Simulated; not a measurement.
Reaction: C2H6 (ethane, SMILES CC) → C2H5 (SMILES C[CH2], doublet) + H (doublet) (the C-H bond breaks)
Each species at its own B3LYP-D3(BJ)/def2-TZVP minimum.

Wanted: bond dissociation energy (0 K, harmonic B3LYP-D3(BJ) zero-point energies), in kcal/mol. UHF or UKS for unpaired electrons; spin-orbit terms are left out. CBS(X,Y): correlation extrapolated as X^-3, Hartree-Fock from the larger set (Q,5: extrapolated as (X+1)exp(-9√X)). A bracket is a step between two methods taken in the basis named. Functionals run without relativity, which enters their misses. Double hybrids freeze cores in their MP2 part. '+ core + X2C': CCSD(T) terms for core correlation (cc-pwCVTZ) and scalar relativity (cc-pVTZ-DK). Where a partner has so few electrons that a lower coupled-cluster level is exact, that level stands in.

CCSD(T)/CBS(cc-pVQZ,cc-pV5Z) + [CCSDT(Q) - CCSD(T)]/cc-pVDZ + core + X2C gives 99.4 kcal/mol.

Question: How far off this value is PBE/def2-TZVPD, in which direction, and which of these levels come nearer: r2SCAN/def2-TZVPD, B3LYP/def2-TZVPD, PBE0/def2-TZVPD, wB97M-V/def2-TZVPD, B2PLYP/def2-TZVPD, CCSD(T)/CBS(cc-pVQZ,cc-pV5Z) + core + X2C?

Answer: PBE gives 95.1 kcal/mol, 4.3 kcal/mol below it. Differences of the others: r2SCAN/def2-TZVPD -6.0; B3LYP/def2-TZVPD -2.8; PBE0/def2-TZVPD -4.4; wB97M-V/def2-TZVPD -0.7; B2PLYP/def2-TZVPD -2.8; CCSD(T)/CBS(cc-pVQZ,cc-pV5Z) + core + X2C 0.0 kcal/mol. Nearer than PBE: B3LYP/def2-TZVPD, wB97M-V/def2-TZVPD, B2PLYP/def2-TZVPD, CCSD(T)/CBS(cc-pVQZ,cc-pV5Z) + core + X2C.
